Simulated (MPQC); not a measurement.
**C2H3F3 (1,1,1-trifluoroethane): HF/cc-pVDZ**

Aim: the energy change on altering one bond length of C2H3F3 (1,1,1-trifluoroethane) at HF/cc-pVDZ, from 2 runs. 

The calculation is run with MPQC 2.3.1.

## Step 1: The system as given

C2H3F3: 8 atoms, total charge 0, spin state singlet. SMILES: `CC(F)(F)F`. The shape is that of a PBE0-D4/def2-TZVP optimisation.

Bond lengths: C1–C2 1.497 Å, C2–F3 1.341 Å, C2–F4 1.341 Å, C2–F5 1.341 Å, C1–H6 1.089 Å, C1–H7 1.089 Å, C1–H8 1.089 Å. Some angles: C1–C2–F3 111.8°, C1–C2–F4 111.8°, C1–C2–F5 111.8°, F3–C2–F4 107.1°, F3–C2–F5 107.1°, F4–C2–F5 107.1°, C2–C1–H6 109.3°, C2–C1–H7 109.3°, C2–C1–H8 109.3°, H6–C1–H7 109.7°.

## Step 2: The energy at HF/cc-pVDZ

input.in reads:

```
% C2H3F3
molecule<Molecule>: (
  symmetry = c1
  unit = angstrom
  { atoms geometry } = {
    C  [ -0.615400      -0.141500       0.471500 ]
    C  [ 0.557600       0.109900      -0.423700 ]
    F  [ 1.692800      -0.382000       0.093900 ]
    F  [ 0.395200      -0.458200      -1.627700 ]
    F  [ 0.754200       1.420300      -0.629900 ]
    H  [ -0.441600       0.335800       1.434900 ]
    H  [ -0.738000      -1.214600       0.611200 ]
    H  [ -1.512600       0.273100       0.014000 ]
  }
)
basis<GaussianBasisSet>: (
  name = "cc-pVDZ"
  molecule = $:molecule
  basisdir = "."
  puream = yes
)
mpqc: (
  checkpoint = no
  savestate = no
  restart = no
  do_energy = yes
  do_gradient = no
  optimize = no
  mole<CLHF>: (
    molecule = $:molecule
    basis = $:basis
    total_charge = 0
    memory = 1000000000
    print_evals = yes
    print_npa = yes
    maxiter = 120
    value_accuracy = 1e-08
    guess_wavefunction<CLHF>: (
      molecule = $:molecule
      total_charge = 0
      memory = 1000000000
      value_accuracy = 1e-3
      basis<GaussianBasisSet>: (
        name = "MINI (Huzinaga)"
        molecule = $:molecule
      )
    )
  )
)
```

The basis set cc-pVDZ is read from a file made from the Basis Set Exchange's data (not shown).

Started as:

```console
$ mpqc input.in > input.out
```

The program printed:

```text
MPQC: Massively Parallel Quantum Chemistry
                                   Version 2.3.1

  Using IntegralV3 by default for molecular integrals evaluation

      CLSCF::init: total charge = 0

      docc = [ 21 ]
      nbasis = 28

  CLSCF::init: total charge = 0

  docc = [ 21 ]
  nbasis = 85

  Molecular formula C2H3F3

  MPQC options:
    matrixkit     = <ReplSCMatrixKit>
    restart       = no
    checkpoint    = no
    savestate     = no
    do_energy     = yes
    do_gradient   = no
    optimize      = no
    write_pdb     = no
    print_mole    = yes
    print_timings = yes

  SCF::compute: energy accuracy = 1.0000000e-08

  nuclear repulsion energy =  202.1164076278

  integral intermediate storage = 637551 bytes
  integral cache = 999303969 bytes
  Projecting guess wavefunction into the present basis set

      SCF::compute: energy accuracy = 1.0000000e-03

      nuclear repulsion energy =  202.1164076278
[... 12 lines left out ...]
      iter     3 energy = -373.2034323020 delta = 3.05829e-02
[... 6 lines left out ...]
      total scf energy = -373.2055995578
[... 13 lines left out ...]
  iter     3 energy = -375.8283640098 delta = 1.19683e-02
[... 2 lines left out ...]
  iter     6 energy = -375.8402104712 delta = 4.32458e-04
[... 2 lines left out ...]
  iter     9 energy = -375.8402208935 delta = 5.61707e-06
[... 2 lines left out ...]
  iter    12 energy = -375.8402208937 delta = 1.49099e-07
[... 13 lines left out ...]
Value of the MolecularEnergy: -375.8402208937
[... 37 lines left out ...]
  SCF Parameters:
    maxiter = 120
    density_reset_frequency = 10
    level_shift = 0.000000

  CLSCF Parameters:
    charge = 0
    ndocc = 21
    docc = [ 21 ]

                             CPU  Wall
mpqc:                      19.69 19.69
  NAO:                      0.01  0.01
  calc:                    19.68 19.68
[... 6 lines of this table left out ...]
        ao_gmat:           19.10 19.11
        init pmax:          0.00  0.00
        local data:         0.00  0.00
        setup:              0.00  0.00
        sum:                0.00  0.00
        symm:               0.00  0.00
[... 6 lines of this table left out ...]
          ao_gmat:          0.10  0.10
          init pmax:        0.00  0.00
          local data:       0.00  0.00
          setup:            0.00  0.00
          sum:              0.00  0.00
          symm:             0.00  0.00
  input:                    0.01  0.01
```

Wall time 20 s (1 thread of Intel Xeon 6975P-C (Granite Rapids), shared host); peak memory 0.5 GiB.

## Step 3: The distorted shape, same level

Changes to input.in since step 2:

```diff
@@ -1,2 +1,2 @@
-% C2H3F3
+% emacs should use -*- KeyVal -*- mode
 molecule<Molecule>: (
@@ -5,3 +5,3 @@
   { atoms geometry } = {
-    C  [ -0.615400      -0.141500       0.471500 ]
+    C  [ -1.201938      -0.267208       0.919129 ]
     C  [ 0.557600       0.109900      -0.423700 ]
@@ -10,5 +10,5 @@
     F  [ 0.754200       1.420300      -0.629900 ]
-    H  [ -0.441600       0.335800       1.434900 ]
-    H  [ -0.738000      -1.214600       0.611200 ]
-    H  [ -1.512600       0.273100       0.014000 ]
+    H  [ -1.028138       0.210092       1.882529 ]
+    H  [ -1.324538      -1.340308       1.058829 ]
+    H  [ -2.099138       0.147392       0.461629 ]
   }
@@ -43,3 +43,3 @@
       basis<GaussianBasisSet>: (
-        name = "MINI (Huzinaga)"
+        name = "3-21G"
         molecule = $:molecule
```

The basis set cc-pVDZ is read from a file made from the Basis Set Exchange's data (not shown).

Started as:

```console
$ mpqc input.in > input.out
```

The program printed:

```text
MPQC: Massively Parallel Quantum Chemistry
                                   Version 2.3.1

  Using IntegralV3 by default for molecular integrals evaluation

      CLSCF::init: total charge = 0

      docc = [ 21 ]
      nbasis = 51

  CLSCF::init: total charge = 0

  docc = [ 21 ]
  nbasis = 85

  Molecular formula C2H3F3

  MPQC options:
    matrixkit     = <ReplSCMatrixKit>
    restart       = no
    checkpoint    = no
    savestate     = no
    do_energy     = yes
    do_gradient   = no
    optimize      = no
    write_pdb     = no
    print_mole    = yes
    print_timings = yes

  SCF::compute: energy accuracy = 1.0000000e-08

  nuclear repulsion energy =  185.8655025389

  integral intermediate storage = 637551 bytes
  integral cache = 999303969 bytes
  Projecting guess wavefunction into the present basis set

      SCF::compute: energy accuracy = 1.0000000e-03

      nuclear repulsion energy =  185.8655025389
[... 12 lines left out ...]
      iter     3 energy = -373.6005395362 delta = 2.60845e-02
[... 6 lines left out ...]
      total scf energy = -373.6722214853
[... 13 lines left out ...]
  iter     3 energy = -375.7146416723 delta = 4.54497e-03
[... 2 lines left out ...]
  iter     6 energy = -375.7158323569 delta = 1.05318e-04
[... 2 lines left out ...]
  iter     9 energy = -375.7158352581 delta = 4.97085e-06
[... 2 lines left out ...]
  iter    12 energy = -375.7158352585 delta = 1.71958e-07
[... 13 lines left out ...]
Value of the MolecularEnergy: -375.7158352585
[... 37 lines left out ...]
  SCF Parameters:
    maxiter = 120
    density_reset_frequency = 10
    level_shift = 0.000000

  CLSCF Parameters:
    charge = 0
    ndocc = 21
    docc = [ 21 ]

                             CPU  Wall
mpqc:                      19.60 19.60
  NAO:                      0.01  0.01
  calc:                    19.59 19.59
[... 6 lines of this table left out ...]
        ao_gmat:           19.13 19.13
        init pmax:          0.00  0.00
        local data:         0.00  0.00
        setup:              0.00  0.00
        sum:                0.00  0.00
        symm:               0.00  0.00
[... 6 lines of this table left out ...]
          ao_gmat:          0.08  0.08
          init pmax:        0.00  0.00
          local data:       0.00  0.00
          setup:            0.00  0.00
          sum:              0.00  0.00
          symm:             0.00  0.00
  input:                    0.01  0.01
```

Wall time 20 s (1 thread of Intel Xeon 6975P-C (Granite Rapids), shared host); peak memory 0.5 GiB.

## Step 4: Summary of results

Level: HF/cc-pVDZ.

| quantity | value |
| --- | --- |
| first shape: total energy | -375.84022 Eh |
| first shape: HOMO energy | -15.29 eV |
| first shape: LUMO energy | 5.07 eV |
| first shape: HOMO–LUMO gap | 20.36 eV |
| distorted shape: total energy | -375.71584 Eh |
| distorted shape: HOMO energy | -11.50 eV |
| distorted shape: LUMO energy | 2.78 eV |
| distorted shape: HOMO–LUMO gap | 14.28 eV |
| energy change with the C1–C2 bond stretched from 1.497 to 2.245 Å | 3.385 eV |

What this shows: One bond (distorted shape) is far stretched, which a spin-restricted single reference describes badly; a broken-symmetry solution may lie lower. With the C1–C2 bond stretched from 1.497 to 2.245 Å the energy rises by 3.38 eV (327 kJ/mol). The first shape isn't relaxed at this level, so the change isn't measured from a minimum. A restricted reference can't describe the breaking bond well at this length.
